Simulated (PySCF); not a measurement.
# One shape, several levels: CH2O (SMILES [CH2][O])

Aim: a comparison of 5 runs (U-r2SCAN/cc-pVTZ, UBHLYP/cc-pVTZ, UPBE0/cc-pVTZ, USVWN5/cc-pVTZ, UCCSD(T)/cc-pVTZ) of CH2O. Input form: a Python script.

The results are computed with PySCF 2.14.0.

1 further run of the same task is left out (set aside as unsound or not needed).

### Step 1. Starting point

CH2O has 4 atoms, charge 0, and is taken as a triplet. SMILES: `[CH2][O]`. The C1–H3 distance was set to 2.427 Å, away from the relaxed value. At this shape a bond of the SMILES string is far longer than usual.

Bond lengths: C1–O2 1.274 Å, C1–H4 1.103 Å. Angles: O2–C1–H4 116.8°.

### Step 2. A single-point energy at U-r2SCAN/cc-pVTZ (run 1)

File calc.py:

```python
from pyscf import gto, dft

mol = gto.M(
    atom='''
C      1.260173    -0.573157    -0.151956
O      2.177753     0.133323     0.379734
H     -0.951980     0.417180    -0.270270
H      1.133893    -1.597877     0.236094
''',
    charge=0,
    verbose=3,
    max_memory=1860,
    basis='cc-pvtz',
    spin=2,
)

myscf = dft.UKS(mol)
myscf.xc = 'r2scan'
myscf.grids.level = 5
myscf.conv_tol = 1e-10
myscf.kernel()
if not myscf.converged:
    myscf = myscf.newton().run(myscf.mo_coeff, myscf.mo_occ)

etot = myscf.e_tot
print(f'total energy: {etot:.8f} hartree')
```

The run is started by

```sh
$ OMP_NUM_THREADS=1 python calc.py
```

The log of the run:

```text
WARN: HOMO -0.174618334119939 >= LUMO -0.234459774270135

WARN: HOMO -0.0827292730510578 >= LUMO -0.13188510769843

converged SCF energy = -114.319853492089  <S^2> = 2.0064864  2S+1 = 3.0043211
total energy: -114.31985349 hartree
```

Run time: 41 s. Hardware: 1 thread of Arm Neoverse V2, shared host; peak memory 0.49 GiB.

### Step 3. The energy at UBHLYP/cc-pVTZ (run 2)

File calc.py:

```python
from pyscf import gto, dft

molecule = gto.M(
    atom='''
C      2.381382    -1.083110    -0.287155
O      4.115357     0.251944     0.717593
H     -1.798981     0.788356    -0.510736
H      2.142747    -3.019550     0.446153
''',
    max_memory=1860,
    unit='bohr',
    basis='cc-pvtz',
    spin=2,
    verbose=4,
)

mf = dft.UKS(molecule)
mf.xc = 'bhandhlyp'
mf.grids.level = 5
mf.conv_tol = 1e-10
mf.kernel()
if not mf.converged:
    mf = mf.newton().run(mf.mo_coeff, mf.mo_occ)

etot = mf.e_tot
print('E(%s) = %.9f' % ('BHLYP', etot))
```

The run is started by

```sh
$ OMP_NUM_THREADS=1 python calc.py
```

The log of the run:

```text
PySCF version 2.14.0

[... 53 lines left out ...]
WARN: HOMO -0.151500900980878 >= LUMO -0.230871789866866
[... 70 lines left out ...]
converged SCF energy = -114.308443809991  <S^2> = 2.0098938  2S+1 = 3.0065886
E(BHLYP) = -114.308443810
```

Run time: 21 s. Hardware: 1 thread of Arm Neoverse V2, shared host; peak memory 0.42 GiB.

Runs 3 to 4 aren't shown in full; the table further down has their settings and results.

### Step 4. A single-point energy at UCCSD(T)/cc-pVTZ (run 5)

File run.py:

```python
from pyscf import gto, cc

mol = gto.M(
    atom='''
C      1.260173    -0.573157    -0.151956
O      2.177753     0.133323     0.379734
H     -0.951980     0.417180    -0.270270
H      1.133893    -1.597877     0.236094
''',
    spin=2,
    verbose=4,
    max_memory=1860,
    basis='cc-pvtz',
    charge=0,
)

calc0 = mol.UHF()
calc0.conv_tol = 1e-10
calc0.kernel()
if not calc0.converged:
    calc0 = calc0.newton().run(calc0.mo_coeff, calc0.mo_occ)

mycc = cc.CCSD(calc0, frozen=2)
mycc.kernel()
e_t = mycc.ccsd_t()
e_tot = mycc.e_tot + e_t
print('E(%s) = %.9f' % ('CCSD(T)', e_tot))
```

The run is started by

```sh
$ OMP_NUM_THREADS=1 python run.py
```

The log of the run:

```text
PySCF version 2.14.0

[... 39 lines left out ...]
WARN: HOMO -0.10064023152098 >= LUMO -0.207387258166726
[... 94 lines left out ...]
converged SCF energy = -113.761062589398  <S^2> = 2.0216876  2S+1 = 3.0144237
[... 12 lines left out ...]
Init t2, MP2 energy = -0.381504605471161
[... 18 lines left out ...]
UCCSD converged
[... 2 lines left out ...]
E(CCSD(T)) = -114.166981301
```

It took 79 s on 1 thread of Arm Neoverse V2, shared host; peak memory 2.5 GiB.

### Step 5. All runs side by side

```tsv
run	level	integration grid	frozen core orbitals	energy (Eh)	dipole moment (D) of the reference	HOMO energy (eV)	LUMO energy (eV)	wall time
1	U-r2SCAN/cc-pVTZ	5	–	-114.319853	1.76	-5.75	-4.00	41 s
2	UBHLYP/cc-pVTZ	5	–	-114.308444	2.03	-8.52	-2.42	21 s
3	UPBE0/cc-pVTZ	5	–	-114.246815	1.84	-6.92	-2.99	18 s
4	USVWN5/cc-pVTZ	5	–	-113.461883	1.70	-5.20	-4.74	11 s
5	UCCSD(T)/cc-pVTZ	–	2	-114.166981	2.41	-11.43	0.74	79 s
```

### Step 6. Summary of results

| quantity | value |
| --- | --- |
| run 5: total energy | -114.16698 Eh |
| run 5: dipole moment (Hartree–Fock density) | 2.41 D |
| run 5: HOMO energy (Hartree–Fock orbitals) (highest over α and β) | -11.43 eV |
| run 5: LUMO energy (Hartree–Fock orbitals) (lowest over α and β) | 0.74 eV |
| run 5: correlation energy (2 core orbitals frozen) | -405.9 mEh |
| run 5: (T) correction | -19.83 mEh |
| run 5: ⟨S²⟩ of the reference determinant | 2.022 |
| run 5: T1 diagnostic | 0.027 |

Over runs 1, 2, 3, 4 the dipole moment (its size) runs from 1.70 D (USVWN5/cc-pVTZ) to 2.03 D (UBHLYP/cc-pVTZ). Totals of different functionals can't be ranked against each other. All runs together took 2.8 min, the longest 79 s.
